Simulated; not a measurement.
# RuRh: from a trial structure to a relaxed crystal

Level of theory: DFT PBE, scalar-relativistic, plane waves, PAW. Cutoff 420 eV, Γ-centred k mesh, Gaussian smearing, no spin polarisation in the final step.

RuRh was placed on the nickel arsenide structure type (P6_3/mmc, No. 194), with Ru in place of Ni, Rh in place of As, at a guessed volume.

```yaml
crystal:
  lattice:
    - [3.48868, 0.00000, 0.00000]
    - [-1.74434, 3.02129, 0.00000]
    - [0.00000, 0.00000, 4.98384]
  atoms:
    - { symbol: Ru, position: [0.00000, 0.00000, 0.00000] }
    - { symbol: Ru, position: [0.00000, 0.00000, 0.50000] }
    - { symbol: Rh, position: [0.33333, 0.66667, 0.25000] }
    - { symbol: Rh, position: [0.66667, 0.33333, 0.75000] }
```

Steps on the 6×6×4 mesh (4 atoms). 10 of 13 steps are shown, and the free energy counts from the last. Trial steps that were taken back and renewals of the plane-wave basis can be among the rows.

| step | ΔF (meV/atom) | V (Å³/atom) | P (GPa) |
| --- | --- | --- | --- |
| 1 | 632.0 | 13.13 | 76.64 |
| 2 | 82.1 | 15.10 | 19.71 |
| 3 | 18.3 | 15.94 | 5.32 |
| 4 | 11.2 | 16.29 | 0.49 |
| 5 | 10.6 | 16.35 | -0.29 |
| 6 | 10.0 | 16.34 | -0.02 |
| 8 | 3.3 | 16.41 | 0.23 |
| 9 | 1.7 | 16.48 | 0.63 |
| 11 | 0.2 | 16.50 | 0.03 |
| 13 | 0.0 | 16.49 | 0.04 |

Steps on the 12×12×10 mesh (4 atoms). 6 of 9 steps are shown, and the free energy counts from the last.

| step | ΔF (meV/atom) | V (Å³/atom) | P (GPa) |
| --- | --- | --- | --- |
| 1 | 2.6 | 16.49 | 0.12 |
| 2 | 1.7 | 16.48 | 0.01 |
| 3 | 0.8 | 16.32 | 1.63 |
| 4 | 0.2 | 16.49 | -0.82 |
| 5 | 0.0 | 16.43 | -0.14 |
| 9 | 0.0 | 16.40 | 0.02 |

A final relaxation ran on a 12×12×10 mesh. The relaxed crystal, P6_3/mmc (No. 194):

Space group P6_3/mmc (No. 194). a = 3.828 Å, b = 3.828 Å, c = 5.169 Å, α = 90.00°, β = 90.00°, γ = 120.00°
```tsv
atom	site	symmetry	x	y	z
Ru	2a	-3m.	0.0000	0.0000	0.0000
Rh	2c	-6m2	0.3333	0.6667	0.2500
```

For RuRh, the volume per atom is 16.40 Å³, the density is 10.33 g/cm³ and the energy over the elements is 0.79 eV/atom. The gap on the 12×12×10 mesh is 0 eV (a metal).

Formation energies are uncorrected and refer to the elements' standard structures at the same level.

The final run used a 12×12×10 mesh on its 4-atom cell and 0.10 eV smearing. The k mesh leaves about 4 meV/atom of noise in metals.

Symmetry constrained the relaxation, so the result can be a saddle point.

Cost: 3 runs of about 2.3 core-minutes in all, on Arm Neoverse V2 (shared hosts).